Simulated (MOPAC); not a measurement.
**C2H6OS (dimethyl sulfoxide) at PM6-ORG**

Aim: the vertical ionisation energy of C2H6OS (dimethyl sulfoxide) at PM6-ORG, from 2 runs. 

The results are computed with MOPAC 23.2.5.

4 further runs of the same task are left out: 1 that didn't finish, 3 set aside as unsound or not needed.

## Step 1: The system as given

The species is C2H6OS (10 atoms), meant as a singlet with charge 0. As SMILES, `CS(C)=O`. The shape was relaxed beforehand at PM6-ORG.

Bond lengths: C1–S2 1.819 Å, S2–C3 1.819 Å, S2–O4 1.492 Å, C1–H5 1.092 Å, C1–H6 1.093 Å, C1–H7 1.091 Å, C3–H8 1.093 Å, C3–H9 1.091 Å, C3–H10 1.092 Å. Some angles: C1–S2–C3 97.4°, C1–S2–O4 107.3°, C3–S2–O4 107.3°, S2–C1–H5 108.8°, S2–C1–H6 112.1°, S2–C1–H7 109.5°, S2–C3–H8 112.1°, S2–C3–H9 109.5°, S2–C3–H10 108.8°, H5–C1–H6 107.6°.

## Step 2: Vibrational wavenumbers at PM6-ORG

Contents of c2h6os.mop:

```
PM6-ORG FORCE SINGLET CHARGE=0 THERMO AUX(PRECISION=6) T=10M THREADS=1

CS(C)=O
C     -0.554166 1     1.048755 1    -0.725825 1
S      0.364355 1    -0.519510 1    -0.810939 1
C      0.684324 1    -0.700210 1     0.971009 1
O     -0.609344 1    -1.582938 1    -1.196240 1
H     -0.915910 1     1.300516 1    -1.725479 1
H     -1.423821 1     0.981485 1    -0.067365 1
H      0.109502 1     1.840705 1    -0.374324 1
H     -0.238080 1    -0.697869 1     1.557178 1
H      1.333375 1     0.109734 1     1.308503 1
H      1.183265 1    -1.656467 1     1.144686 1
```

Started as:

```
$ mopac c2h6os.mop
```

c2h6os.out, cut to the lines that bear on the results:

```text
MOPAC v23.2.5
PM6-ORG CALCULATION RESULTS
[...]
           Empirical Formula: C2 H6 O S  =    10 atoms
      MOLECULAR POINT GROUP   :   Cs
[...]
 DIPOLE           X         Y         Z       TOTAL
 POINT-CHG.    -1.301     1.480    -5.007     5.381
 HYBRID        -0.759     0.864     1.370     1.789
 SUM           -2.061     2.344    -3.638     4.793
          GRADIENT NORM =   0.00843
[...]
          ZERO POINT ENERGY      43.908 KCAL/MOL
[...]
 FREQUENCY           106.73         C  3 -- H  9         +17.2% (320.8%)      0.7%
[...]
 FREQUENCY           120.95         C  1 -- H  5         +16.9% (286.5%)      0.0%
[...]
 FREQUENCY          2851.89         C  3 -- H  8         +28.8% ( 54.2%)     98.9%
[...]
 FREQUENCY          2853.31         C  1 -- H  6         +28.8% ( 54.2%)     98.9%
[...]
 FREQUENCY          2870.09         C  3 -- H  9         +25.4% ( 50.9%)     97.1%
[...]
 FREQUENCY          2871.57         C  1 -- H  7         +25.7% ( 51.1%)     97.0%
[...]
   TEMP. (K)   PARTITION FUNCTION   H.O.F.    ENTHALPY  HEAT CAPACITY ENTROPY
                                   KCAL/MOL   CAL/MOLE    CAL/K/MOL  CAL/K/MOL
 298.00  VIB.     0.1411D+02                  2033.9232    14.3651    12.0856
         ROT.     0.6272D+05                   888.2803     2.9808    24.9323
         INT.     0.8852D+06                  2922.2035    17.3459    37.0180
         TRA.     0.6676D+27                  1480.4672     4.9680    38.9801
         TOT.                      -30.213    4402.6707    22.3139    75.9980
 200.00  VIB.     0.4652D+01                   883.7843     9.2049     7.4741
         ROT.     0.3448D+05                   596.1613     2.9808    23.7437
[...]
           FORCE CONSTANT IN CARTESIAN COORDINATES (Millidynes/A)
    ATOM   CHEMICAL       X               Y               Z
   NUMBER   SYMBOL  FORCE CONSTANT  FORCE CONSTANT  FORCE CONSTANT
      1       C        5.498390        7.326076        7.411005
      2       S        4.434191        4.573124        6.108718
      3       C        7.279194        5.545244        7.411032
      4       O        1.109019        1.300370        5.014504
      5       H        1.097022        3.758656        0.414062
      6       H        1.155416        1.356603        2.631501
      7       H        1.117466        0.987367        3.164145
      8       H        1.159753        1.352335        2.631433
      9       H        0.848008        1.256885        3.164086
     10       H        4.049297        0.806198        0.414244
[...]
 * JOB ENDED NORMALLY *
[...]
```

It took 0.2 s on 1 thread of Arm Neoverse N1, shared host.

## Step 3: The doublet cation: a single-point energy at PM6-ORG

Contents of run.mop:

```
PM6-ORG UHF 1SCF CHARGE=1 DISP AUX(PRECISION=6) THREADS=1
C2H6OS charge 1

C -0.554166 1 1.048755 1 -0.725825 1
S 0.364355 1 -0.519510 1 -0.810939 1
C 0.684324 1 -0.700210 1 0.971009 1
O -0.609344 1 -1.582938 1 -1.196240 1
H -0.915910 1 1.300516 1 -1.725479 1
H -1.423821 1 0.981485 1 -0.067365 1
H 0.109502 1 1.840705 1 -0.374324 1
H -0.238080 1 -0.697869 1 1.557178 1
H 1.333375 1 0.109734 1 1.308503 1
H 1.183265 1 -1.656467 1 1.144686 1
```

Started as:

```
$ mopac run.mop
```

run.out, cut to the lines that bear on the results:

```text
MOPAC v23.2.5
PM6-ORG CALCULATION RESULTS
[...]
           Empirical Formula: C2 H6 O S  =    10 atoms
      MOLECULAR POINT GROUP   :   Cs
[...]
     SCF FIELD WAS ACHIEVED
[...]
                              SUM =        162.79912 KCAL/MOL = FINAL HEAT OF FORMATION
          TOTAL ENERGY            =       -792.90840 EV
          ELECTRONIC ENERGY       =      -2506.07994 EV
          CORE-CORE REPULSION     =       1713.17153 EV
          COSMO AREA              =        110.46 SQUARE ANGSTROMS
          COSMO VOLUME            =         97.19 CUBIC ANGSTROMS
          IONIZATION POTENTIAL    =         16.210389 EV
          ALPHA SOMO LUMO (EV)    =        -16.210 -5.597
          BETA  SOMO LUMO (EV)    =        -17.134 -8.087
          NO. OF ALPHA ELECTRONS  =         13
          NO. OF BETA  ELECTRONS  =         12
          MOLECULAR WEIGHT        =         78.1288         POINT GROUP:  Cs
[...]
              NET ATOMIC CHARGES AND DIPOLE CONTRIBUTIONS
  ATOM NO.   TYPE          CHARGE      No. of ELECS.   s-Pop       p-Pop       d-Pop
    1          C          -0.373691        4.3737     1.02985     3.34384
    2          S           1.529910        4.4701     1.65268     2.48910     0.32831
    3          C          -0.373681        4.3737     1.02985     3.34383
    4          O          -0.567456        6.5675     1.96186     4.60560
    5          H           0.131509        0.8685     0.86849
    6          H           0.141415        0.8586     0.85858
    7          H           0.119536        0.8805     0.88046
    8          H           0.141458        0.8585     0.85854
    9          H           0.119557        0.8804     0.88044
   10          H           0.131444        0.8686     0.86856
 DIPOLE           X         Y         Z       TOTAL
 POINT-CHG.     3.755     3.166     0.523     4.940
 HYBRID        -0.364     0.059     0.326     0.492
 SUM            3.391     3.225     0.849     4.756
[...]
                    (S**2)  =    0.762129
[...]
 * JOB ENDED NORMALLY *
[...]
```

Run time: 0.04 s. Hardware: 1 thread of Arm Neoverse N1, shared host.

## Step 4: Results

At PM6-ORG:

| quantity | value |
| --- | --- |
| run 2, PM6-ORG: heat of formation | -30.2 kcal/mol |
| run 2, PM6-ORG: lowest harmonic wavenumber | 107 cm⁻¹ |
| run 2, PM6-ORG: highest harmonic wavenumber | 2872 cm⁻¹ |
| run 2, PM6-ORG: zero-point energy | 183.7 kJ/mol |
| doublet cation: total energy | -29.13885 Eh |
| doublet cation: HOMO energy (over α and β) | -16.21 eV |
| doublet cation: LUMO energy (over α and β) | -8.09 eV |
| doublet cation: dispersion energy | -64.09 kJ/mol |
| doublet cation: heat of formation | 162.8 kcal/mol |
| doublet cation: ⟨S²⟩ | 0.762 |
| vertical ionisation energy (to the doublet cation) | 8.370 eV |

**Reading.** The vertical ionisation energy comes to 8.37 eV (808 kJ/mol). All 24 modes (run 2, PM6-ORG) are real, so the shape is a minimum at this level.
